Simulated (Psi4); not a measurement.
C$_{2}$H$_{5}$O$_{2}$ (SMILES CC(=O)[OH2+]), charge +1, singlet, at the geometry of the source list; HF/STO-3G in Psi4 1.11.

The Psi4 input:
```
memory 2 GB

molecule {
1 1
C    -0.07943100    0.61048000   -0.06917100
O     0.08695300    1.81600400   -0.06917100
O    -1.31588000    0.04088400   -0.06917100
H    -1.94707700    0.78950200   -0.06917100
C     0.99434500   -0.43682800   -0.06917100
H     1.96875800    0.04778500   -0.06917100
H     0.88923000   -1.07243300    0.81257600
H     0.88923000   -1.07243300   -0.95091800
H    -1.48613000   -0.72296300    0.55336600
}

set {
  basis sto-3g
  stability_analysis check
  scf_type pk
}

energy('scf')
print_variables()
```

Output, abridged:

```
   => Loading Basis Set <=

    Name: STO-3G
    Role: ORBITAL
    Keyword: BASIS

         ---------------------------------------------------------
                                   SCF
               by Justin Turney, Rob Parrish, Andy Simmonett
                          and Daniel G. A. Smith
                              RHF Reference
         ---------------------------------------------------------

  ==> Geometry <==

    Molecular point group: c1
    Full point group: C1

    Geometry (in Angstrom), charge = 1, multiplicity = 1:

       Center              X                  Y                   Z               Mass
    ------------   -----------------  -----------------  -----------------  -----------------
         C            0.057571941877     0.123200506951    -0.010280503382    12.000000000000
         O            0.223955941877     1.328724506951    -0.010280503382    15.994914619570
         O           -1.178877058123    -0.446395493049    -0.010280503382    15.994914619570
         H           -1.810074058123     0.302222506951    -0.010280503382     1.007825032230
         C            1.131347941877    -0.924107493049    -0.010280503382    12.000000000000
         H            2.105760941877    -0.439494493049    -0.010280503382     1.007825032230
         H            1.026232941877    -1.559712493049     0.871466496618     1.007825032230
         H            1.026232941877    -1.559712493049    -0.892027503382     1.007825032230
         H           -1.349127058123    -1.210242493049     0.612256496618     1.007825032230

  Running in c1 symmetry.

  Rotational constants: A =      0.34542  B =      0.31362  C =      0.17078 [cm^-1]
  Rotational constants: A =  10355.35958  B =   9402.16384  C =   5119.84987 [MHz]
  Nuclear repulsion =  129.972261536634960

  Charge       = 1
  Multiplicity = 1
  Electrons    = 32
  Nalpha       = 16
  Nbeta        = 16

  ==> Algorithm <==

  SCF Algorithm Type is PK.
  DIIS enabled.
  MOM disabled.
  Fractional occupation disabled.
  Guess Type is SAD.
  Energy threshold   = 1.00e-06
  Density threshold  = 1.00e-06
  Integral threshold = 1.00e-12

  ==> Primary Basis <==

  Basis Set: STO-3G
    Blend: STO-3G
    Number of shells: 17
    Number of basis functions: 25
    Number of Cartesian functions: 25
    Spherical Harmonics?: true
    Max angular momentum: 1

  ==> Integral Setup <==

  Using in-core PK algorithm.
   Calculation information:
      Number of atoms:                   9
[...]
	Sorting File: SO Ints (nn|nn) nbuckets = 1
	Constructing frozen core operators
	Starting first half-transformation.
	Sorting half-transformed integrals.
	First half integral transformation complete.
	Starting second half-transformation.
	Two-electron integral transformation complete.
	Starting first half-transformation.
	Sorting half-transformed integrals.
	First half integral transformation complete.
	Starting second half-transformation.
	Two-electron integral transformation complete.
    Lowest singlet (RHF->RHF) stability eigenvalues:
       A 0.200326         A 0.356720         A 0.367959         A 0.503576
       A 0.522801

    Lowest triplet (RHF->UHF) stability eigenvalues:
       A -0.055178        A 0.109449         A 0.213979         A 0.387875
       A 0.404161

  ==> Post-Iterations <==

    Orbital Energies [Eh]
    ---------------------

    Doubly Occupied:

[...]
      16A     -0.640002

    Virtual:

[...]
    Final Occupation by Irrep:
              A
    DOCC [    16 ]
    NA   [    16 ]
    NB   [    16 ]

  @RHF Final Energy:  -225.14900818588526

   => Energetics <=

    Nuclear Repulsion Energy =            129.9722615366349601
    One-Electron Energy =                -557.3591506841127057
    Two-Electron Energy =                 202.2378809615924808
    Total Energy =                       -225.1490081858852648

Computation Completed

Properties will be evaluated at   0.000000,   0.000000,   0.000000 [a0]

Properties computed using the SCF density matrix

 Multipole Moments:

 ------------------------------------------------------------------------------------
     Multipole            Electronic (a.u.)      Nuclear  (a.u.)        Total (a.u.)
 ------------------------------------------------------------------------------------

 L = 1.  Multiply by 2.5417464519 to convert [e a0] to [Debye]
 Dipole X            :         -2.7155429            0.9319677           -1.7835752
 Dipole Y            :          2.9839232           -4.1833798           -1.1994566
 Dipole Z            :          0.0362156            0.5353224            0.5715380
 Magnitude           :                                                    2.2240711

 ------------------------------------------------------------------------------------

  Variable Map:
  ----------------------------------------------------------------------------
[...]
  Array Variable Map:
  ----------------------------------------------------------------------------
[...]
[...]
```
